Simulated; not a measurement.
**Which is lower?**

The two ends of one reaction step of C$_{2}$H$_{3}$Cl$_{2}$F, closed shell (PBE0-D4/def2-TZVP).

A:

F1  (1.190, -2.130, -0.368)
C2  (0.173, 0.859, -0.286)
Cl3  (-0.452, 1.294, -1.808)
H4  (1.221, 1.088, -0.139)
C5  (-0.531, 0.296, 0.692)
Cl6  (-2.186, -0.091, 0.599)
H7  (-0.059, 0.065, 1.639)
H8  (0.644, -1.380, -0.330)
(Å)

B:

```
atom    x (Å)    y (Å)    z (Å)
  F1   0.6492  -0.9090  -1.3424
  C2   0.5162   0.1600  -0.5194
 Cl3  -0.1440   1.5244  -1.4330
  H4   1.5125   0.4639  -0.1877
  C5  -0.3275  -0.1923   0.6793
 Cl6  -1.9682  -0.6894   0.2585
  H7  -0.3873   0.6672   1.3454
  H8   0.1490  -1.0247   1.1992
```

Program: an electronic-structure code. Basis: def2-TZVPP. Cores are frozen in the correlated methods. B3LYP uses VWN-RPA correlation.

Task: Which structure is lower at CCSD(T), and by how much? (An estimate is asked for; the value comes from the calculation.)

Result: Computed: B, by 11.66 kcal/mol (electronic energy, against the other). By their contacts, A is a complex of C₂H₂Cl₂ (ClC=CCl) + HF and B is C₂H₃Cl₂F (FC(Cl)CCl).

All methods give the same order:

```csv
method,E(B) − E(A) (kcal/mol)
SPW92,-16.38
PBE-D4,-11.02
BLYP-D4,-8.21
r2SCAN-D4,-13.55
B97M-V,-13.49
PBE0-D4,-14.02
B3LYP-D4,-11.04
r2SCAN0-D4,-15.26
BHLYP-D4,-14.79
CAM-B3LYP-D4,-14.33
wB97X-V,-16.83
wB97M-V,-14.35
B2PLYP,-11.12
PBE-QIDH,-14.76
RPA on PBE,-12.82
HF,-16.09
MP2,-10.38
CCSD,-12.77
CCSD(T),-11.66
```

T1 diagnostic: at most 0.011.

For scale, one of the runs: CCSD(T)/def2-TZVPP, 219 basis functions, launched by `dft run in.yaml --threads 4 --pin off --events-out ev --progress --plain --max-ram 9574MiB`. The run took 26 s on 4 CPU threads of an AMD EPYC 9R45 (shared host), with 3.4 GiB of host memory at its peak.
